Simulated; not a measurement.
Consider the isomerisation: `FC1C=CC1` → `C#CCCF`.

Gas-phase electronic energies from the program, PBE0-D4/def2-TZVP geometries. CBS: MP2 limit from def2 TZ/QZ plus the TZ coupled-cluster correction, frozen cores. Functionals use def2-TZVPP. Each species was taken in one conformer, which may not be the lowest.

`FC1C=CC1`:

Z-matrix (Å, degrees):
```
C
C 1 1.501
F 1 1.379 2 116.8
C 1 1.551 2 87.0 3 117.1
H 1 1.094 2 115.3 3 -127.3
C 2 1.334 1 93.0 3 -121.6
H 2 1.083 1 132.4 3 62.1
H 4 1.092 1 112.0 2 -110.7
H 4 1.094 1 116.6 2 122.2
H 6 1.084 2 133.1 1 -172.9
```

`C#CCCF`:

Cartesian coordinates in Å:
```
C -0.166 -0.020 2.287
C 0.219 0.043 1.153
C 0.665 0.125 -0.226
C -0.457 -0.029 -1.234
F -0.978 -1.303 -1.180
H -0.506 -0.081 3.294
H 1.145 1.095 -0.399
H 1.423 -0.641 -0.419
H -0.077 0.136 -2.246
H -1.267 0.676 -1.029
```

(1) Is it downhill or uphill in electronic energy at CCSD(T)/CBS, and by how much? (Estimate.)

(2) What do these levels give: LDA (SPW92), PBE0-D4, ωB97X-V, RPA@PBE/def2-TZVPP, MP2/def2-SVP, SCS-MP2/def2-QZVPP? (Best estimate.)

(3) What do rigid-rotor, harmonic-oscillator terms from PBE0-D4/def2-TZVP frequencies (298.15 K, 1 bar) make of the CCSD(T)/CBS value? (Best estimate.)

Largest T1 diagnostic among the species: 0.011.

Results:

(1) The program gave: Uphill: ΔE = +25.1 kJ/mol.

(2) The calculation gave: LDA (SPW92) 60.2, PBE0-D4 46.3, ωB97X-V 38.9, RPA@PBE/def2-TZVPP 28.0, MP2/def2-SVP 23.4, SCS-MP2/def2-QZVPP 16.9 kJ/mol.

(3) The program gave: ΔZPE = -4.0 kJ/mol, ΔH = +24.0 kJ/mol, ΔS = 22 J/(mol·K), ΔG = +17.3 kJ/mol.

From BLYP to BHLYP (50 % exact exchange), in def2-TZVPP and without D4, ΔE moves by +10.3 kJ/mol. In def2-TZVPP, CCSD(T) changes the Hartree–Fock value by +15.6 kJ/mol (the triples alone add +1.8 kJ/mol) and MP2 changes it by +11.3 kJ/mol.

Wall times of runs on species here (10 atoms): PBE0-D4/def2-TZVPP single point (2 runs), 2.1 to 3.7 s each; CCSD(T)/def2-SVP single point (2 runs), 3.9 to 6.5 s each; wB97X-V/def2-TZVPP single point (2 runs), 5.5 to 9.5 s each; PBE0-D4/def2-TZVP relaxation (2 runs), 22 to 47 s each; CCSD(T)/def2-TZVPP single point (2 runs), 1.7 to 1.9 min each; PBE0-D4/def2-TZVP vibrational analysis (2 runs), 1.8 to 3.6 min each. They ran on 2 to 4 threads (processor not recorded). The program was a development build.
